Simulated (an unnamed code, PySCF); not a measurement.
Complex: H2O (SMILES O) (first 3 atoms) with CH4 (SMILES C); geometry from B3LYP-D3(BJ)/def2-TZVP.
(charge 0, multiplicity 1):
| atom | x (Å) | y (Å) | z (Å) |
|---|---|---|---|
| O | -0.1179 | 0.4764 | -0.5500 |
| H | 0.7118 | 0.0254 | -0.3627 |
| H | -0.4437 | 0.7588 | 0.3109 |
| C | -0.0116 | -0.1130 | 2.8901 |
| H | 0.9966 | 0.2010 | 2.6212 |
| H | -0.6751 | 0.7519 | 2.8904 |
| H | -0.3723 | -0.8541 | 2.1780 |
| H | 0.0028 | -0.5489 | 3.8877 |

Interaction energies are E(AB) − E(A) − E(B) at the monomers' geometry in the complex; basis-set methods are counterpoise corrected.

Correlated levels freeze the cores. CBS: X⁻³ extrapolation of the correlation energy, Hartree–Fock from the larger set.

Codes used: unnamed code (Gaussian basis) for Hartree–Fock, density functionals and correlated methods; PySCF for the dispersion terms. Each number belongs to the level named beside it.

The comparison value is -0.76 kcal/mol (MP2/CBS(aug-cc-pVTZ, aug-cc-pVQZ) + ΔCCSD(T)/aug-cc-pVTZ). It is a level with limits of its own, not the exact answer.

Problem. Order these levels by how close they come to the comparison value for the interaction energy, closest first: B2PLYP/def2-TZVPPD, BLYP-D4/def2-TZVPPD, revPBE/def2-TZVPPD, B3LYP-D3(BJ)/def2-TZVPPD. Give each level's value less the comparison value.

Solution. B3LYP-D3(BJ)/def2-TZVPPD (0.02 kcal/mol), BLYP-D4/def2-TZVPPD (0.40 kcal/mol), B2PLYP/def2-TZVPPD (0.58 kcal/mol), revPBE/def2-TZVPPD (1.23 kcal/mol)

The unnamed code is a first-principles code.
